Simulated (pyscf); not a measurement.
5 gas-phase steps of one pattern: four-centre exchange on the singlet surface, Cl–H + F–Si or Cl–Sn + F–H broken and Cl–H + F–Sn or Cl–Si + F–H formed. Structures and frequencies: ωB97X-D3(BJ)/def2-SVP in PySCF. Electronic energies in eV, from the separated reactants; ΔE‡ and ΔE at ωB97M-D3(BJ)/def2-TZVP. Rows were drawn at random from the steps of this pattern with a verified saddle, stable references and no exit in the data more than 5 kcal/mol lower.

| row | step | ΔE | ΔE‡ |
|---|---|---|---|
| 1 | Cl–Sn(Cl)(Cl)–SeH + HF -> F–Sn(Cl)(Cl)–SeH + HCl | +0.31 | 0.70 |
| 2 | Cl–Sn(Cl)(Cl)–Cl + HF -> HCl + F–Sn(Cl)(Cl)–Cl | +0.32 | 0.72 |
| 3 | HO–Si(OH)(OH)–F + HCl → HO–Si(OH)(OH)–Cl + HF | +0.55 | 1.54 |
| 4 | HO–Si(OH)(F)–F + HCl → HO–Si(OH)(F)–Cl + HF | +0.58 | 1.65 |
| 5 | HO–Si(F)(F)–F + HCl -> HO–Si(F)(F)–Cl + HF | +0.58 | ? |

Question: Fit ΔE‡ = a + b·ΔE to the other rows and predict row 5.

Answer: Over the 4 complete rows the means are +0.44 (ΔE) and 1.15 (ΔE‡); least squares gives b = 3.54 and a = -0.41 eV, with residuals of 0.01 eV (root mean square; largest 0.01, row 1). For row 5: -0.41 + 3.54 × (+0.58) = 1.64 eV. The computed barrier is 1.61 eV, 0.03 under the line. The small residuals say little: the four rows form two tight pairs, Sn centres exchanging Cl for F and Si centres exchanging F for Cl. The steep slope mainly joins these two kinds of step and is no general dependence of the barrier on ΔE. Each barrier is that of the saddle found. Elements up to Kr have no core potential and no relativistic terms here. Elements past Kr carry the def2 core potentials, without spin-orbit coupling.
